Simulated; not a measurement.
The input, for the program:

```yaml
crystal:
  periodic: [false, false, false]
  atoms:
    - {symbol: B, position_ang: [0.000000, 0.000000, 0.177604]}
    - {symbol: Be, position_ang: [0.000000, 0.000000, -1.635209]}
    - {symbol: H, position_ang: [0.000000, 0.000000, 1.457604]}
basis:
  gaussian: {orbitals: cc-pVDZ}
magnetization: {spin_polarized: true, initial_magnetization: 2}
hamiltonian: {xc: {name: PBE0}}
output: {orbitals: {seedname: orbitals}}
```

```sh
$ dft run in.yaml --threads 1 --pin off --events-out ev --progress --plain --max-ram 2393MiB
```

The program prints:

```
350 factors; their error is unknown
mean field evaluation 1: about -1083.1926 eV, gradient 1.7e1 eV
mean field evaluation 2: about -1075.7861 eV, gradient 2.9e1 eV
mean field evaluation 4: about -1086.3484 eV, gradient 1.3e0 eV
mean field evaluation 8: about -1086.3653 eV, gradient 8.4e-2 eV
mean field evaluation 16: about -1086.3658 eV, gradient 7.1e-5 eV
mean field evaluation 32: about -1087.0315 eV, gradient 1.0e-3 eV
mean field -1087.03149079 eV, -39.9476704702 hartree, gradient 5.1e-6 eV, S^2 2.003554; 5 other end points of the search recorded, 0 dependent functions left out
reference -1087.03151463 eV, -39.9476713461 hartree; 6, 4 occupied and 27, 29 virtual orbitals, 350 factors
Total energy: -1087.03151463 eV, -39.9476713461 hartree
```

Ran on 1 thread of Arm Neoverse V2, shared host: 1.6 s wall, 0.08 GiB peak host memory.
